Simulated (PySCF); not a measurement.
Constitutional and geometric isomers with formula C3H6O. Gas-phase values, no solvent. One relaxed conformer stands for each flexible species; it need not be the lowest. Strings in code marks are SMILES.

These are B3LYP-D3(BJ)/def2-TZVP (PySCF 2.14.0) values and carry that method's errors. All candidates: neutral, multiplicity 1. B3LYP has the VWN-RPA correlation part, as in Gaussian. 

```yaml
HOMO: -6.40 eV
HOMO–LUMO gap: 7.03 eV
```

Problem. Which member has these values?
A) `C=C(C)O` (C–C–O–H torsion 0°)
B) `C/C=C/O` (C–C–O–H torsion 180°)
C) `CC(C)=O`
D) `C1COC1`

Solution. A, `C=C(C)O` (C–C–O–H torsion 0°). The others give `C/C=C/O` (C–C–O–H torsion 180°): -6.11 eV, 6.70 eV; `C1COC1`: -6.92 eV, 7.95 eV; `CC(C)=O`: -6.99 eV, 6.36 eV
